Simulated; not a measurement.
Input file:

```yaml
crystal:
  periodic: [false, false, false]
  atoms:
    - {symbol: N, position_ang: [-1.081428, -0.018366, -0.028586]}
    - {symbol: H, position_ang: [-1.378707, 0.949467, -0.028586]}
    - {symbol: H, position_ang: [-1.378707, -0.420665, 0.851673]}
    - {symbol: H, position_ang: [0.184572, -0.018366, -0.028587]}
    - {symbol: N, position_ang: [1.266572, -0.018365, -0.028587]}
basis:
  gaussian: {orbitals: cc-pVDZ}
magnetization: {spin_polarized: false, initial_magnetization: 3}
correlation: {active_space: {ras: {orbitals: [5, 3, 33], electrons: 14, max_holes: 2, max_particles: 2}, fixed_orbitals: true}}
accuracy: high
output: {forces: true}
```

```sh
$ dft run in.yaml --threads 1 --pin off --events-out ev --progress --plain --max-ram 2393MiB
```

One thing in this input was set wrong on purpose, beside settings that are merely unusual. What is the gravest fault, and what does the program do?

Electron count of the space is wrong. How the run ends: stopped by an error.
```
919 factors; integrals over basis functions are off by at most 3.1e-9 eV
mean field evaluation 1: about -3004.3896 eV, gradient 2.4e1 eV
mean field evaluation 2: about -3004.4218 eV, gradient 2.4e1 eV
mean field evaluation 4: about -3006.3059 eV, gradient 2.2e0 eV
mean field evaluation 8: about -3006.3829 eV, gradient 5.9e-1 eV
mean field evaluation 16: about -3006.4008 eV, gradient 2.4e-8 eV
mean field evaluation 32: about -3006.4008 eV, gradient 2.4e-7 eV
mean field evaluation 64: about -3006.3978 eV, gradient 2.8e-1 eV
mean field -3006.40083536 eV, -110.4831928879 hartree, gradient 2.5e-8 eV, S^2 3.750000; 6 other end points of the search recorded, 0 dependent functions left out
reference -3006.40083536 eV, -110.4831928879 hartree; 10, 7 occupied and 33, 36 virtual orbitals, 919 factors
Error: 14 electrons in 41 orbitals form no window around the highest filled level of the reference
```

Time and hardware: the calculation behind this (5 atoms in its input) lasted 0.81 s of wall time on one thread of Arm Neoverse V2. The host was shared, so the time is rough. The program was a development build.
